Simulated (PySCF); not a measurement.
# One shape, several levels: BN2H5 (SMILES NBN)

Aim: a comparison of 6 runs (HF/STO-3G, B3LYP/6-311+G**, CAM-B3LYP/6-311+G**, M06-2X/6-311+G**, M06-L/6-311+G**, wB97X/6-311+G**) of BN2H5. The job is set up through a Python script.

Program for the calculation: PySCF 2.14.0.

3 further runs of the same task are left out: 3 set aside as unsound or not needed. Runs told in other sessions of the task aren't counted.

**1. Starting point**

BN2H5 has 8 atoms, charge 0, and is taken as a singlet. SMILES: `NBN`. The shape is that of a PBE0-D4/def2-TZVP optimisation.

Bond lengths: N1–B2 1.409 Å, B2–N3 1.409 Å, N1–H4 1.005 Å, N1–H5 1.002 Å, B2–H6 1.200 Å, N3–H7 1.003 Å, N3–H8 1.005 Å. Angles: N1–B2–N3 122.9°, N1–B2–H6 118.5°, N3–B2–H6 118.5°, B2–N1–H4 124.5°, B2–N1–H5 121.9°, B2–N3–H7 121.9°, B2–N3–H8 124.5°, H4–N1–H5 113.6°, H7–N3–H8 113.6°.

**2. The energy at HF/STO-3G (run 1)**

input.py reads:

```python
from pyscf import gto, scf

mol = gto.M(
    atom=[
    ('N', (-0.971000, 0.516500, -0.581100)),
    ('B', (0.194200, 0.386600, 0.200500)),
    ('N', (0.848200, -0.845200, 0.401400)),
    ('H', (-1.426800, -0.244500, -1.053400)),
    ('H', (-1.423900, 1.400900, -0.713700)),
    ('H', (0.649700, 1.368600, 0.718000)),
    ('H', (1.676700, -0.919800, 0.960900)),
    ('H', (0.545000, -1.720300, 0.011600)),
],
    spin=0,
    verbose=3,
    max_memory=1860,
    basis='sto-3g',
)

myscf = scf.RHF(mol)
myscf.conv_tol = 1e-10
myscf.kernel()
if not myscf.converged:
    myscf = myscf.newton().run(myscf.mo_coeff, myscf.mo_occ)

energy = myscf.e_tot
print('E(%s) = %.9f' % ('HF', energy))
```

Run with:

```bash
$ OMP_NUM_THREADS=1 python input.py
```

What it wrote:

```text
converged SCF energy = -134.833084670613
E(HF) = -134.833084671
```

Wall time 0.61 s (1 thread of Arm Neoverse V2, shared host); peak memory 0.099 GiB.

**3. The energy at B3LYP/6-311+G(d,p) (run 2)**

job.py reads:

```python
from pyscf import gto, dft

mol = gto.M(
    atom='''
N     -0.971000     0.516500    -0.581100
B      0.194200     0.386600     0.200500
N      0.848200    -0.845200     0.401400
H     -1.426800    -0.244500    -1.053400
H     -1.423900     1.400900    -0.713700
H      0.649700     1.368600     0.718000
H      1.676700    -0.919800     0.960900
H      0.545000    -1.720300     0.011600
''',
    max_memory=1860,
    verbose=3,
    basis='6-311+g**',
    spin=0,
)

ks = dft.RKS(mol, xc='b3lyp')
ks.grids.level = 5
ks.conv_tol = 1e-10
ks.kernel()
if not ks.converged:
    ks = ks.newton().run(ks.mo_coeff, ks.mo_occ)

energy = ks.e_tot
print(f'total energy: {energy:.8f} hartree')
```

Run with:

```bash
$ OMP_NUM_THREADS=1 python job.py
```

What it wrote:

```text
converged SCF energy = -137.501972342213
total energy: -137.50197234 hartree
```

It took 14 s on 1 thread of Arm Neoverse V2, shared host; peak memory 0.47 GiB.

Runs 3 to 5 aren't shown in full; the table further down has their settings and results.

**4. The energy at wB97X/6-311+G(d,p) (run 6)**

job.py reads:

```python
from pyscf import gto, dft

mol = gto.M(
    atom=[
    ('N', (-0.971000, 0.516500, -0.581100)),
    ('B', (0.194200, 0.386600, 0.200500)),
    ('N', (0.848200, -0.845200, 0.401400)),
    ('H', (-1.426800, -0.244500, -1.053400)),
    ('H', (-1.423900, 1.400900, -0.713700)),
    ('H', (0.649700, 1.368600, 0.718000)),
    ('H', (1.676700, -0.919800, 0.960900)),
    ('H', (0.545000, -1.720300, 0.011600)),
],
    verbose=3,
    max_memory=1860,
    basis='6-311+g**',
)

myscf = dft.RKS(mol)
myscf.xc = 'wb97x'
myscf.conv_tol = 1e-10
myscf.grids.level = 5
myscf.kernel()
if not myscf.converged:
    myscf = myscf.newton().run(myscf.mo_coeff, myscf.mo_occ)

e_tot = myscf.e_tot
print('E = %.10f Eh' % e_tot)
```

Run with:

```bash
$ OMP_NUM_THREADS=1 python job.py
```

What it wrote:

```text
converged SCF energy = -137.453199541134
E = -137.4531995411 Eh
```

Wall time 22 s (1 thread of Arm Neoverse V2, shared host); peak memory 0.47 GiB.

**5. The series**

| run | level | integration grid | energy (Eh) | dipole moment (D) | HOMO energy (eV) | LUMO energy (eV) | wall time |
| --- | --- | --- | --- | --- | --- | --- | --- |
| 1 | HF/STO-3G | – | -134.833085 | 1.17 | -8.11 | 10.93 | 0.61 s |
| 2 | B3LYP/6-311+G** | 5 | -137.501972 | 1.34 | -6.69 | -0.13 | 14 s |
| 3 | CAM-B3LYP/6-311+G** | 5 | -137.426016 | 1.32 | -8.35 | 0.61 | 20 s |
| 4 | M06-2X/6-311+G** | 5 | -137.429242 | 1.27 | -8.29 | 0.19 | 29 s |
| 5 | M06-L/6-311+G** | 5 | -137.468079 | 1.41 | -5.77 | -0.01 | 32 s |
| 6 | wB97X/6-311+G** | 5 | -137.453200 | 1.33 | -9.37 | 1.67 | 22 s |

**6. Results**

```
            quantity          value
 run 6: total energy  -137.45320 Eh
run 6: dipole moment         1.33 D
  run 6: HOMO energy       -9.37 eV
  run 6: LUMO energy        1.67 eV
run 6: HOMO–LUMO gap       11.04 eV
```

**Reading.** The dipole moment (its size) runs from 1.17 D (HF/STO-3G) to 1.41 D (M06-L/6-311+G**). The two ends differ in method and basis. The HOMO–LUMO gap runs from 5.77 eV (M06-L/6-311+G**) to 19.04 eV (HF/STO-3G). Totals of different functionals can't be ranked against each other. In run 1 the basis is minimal, so the values are rough. All runs together took 2 min, the longest 32 s.
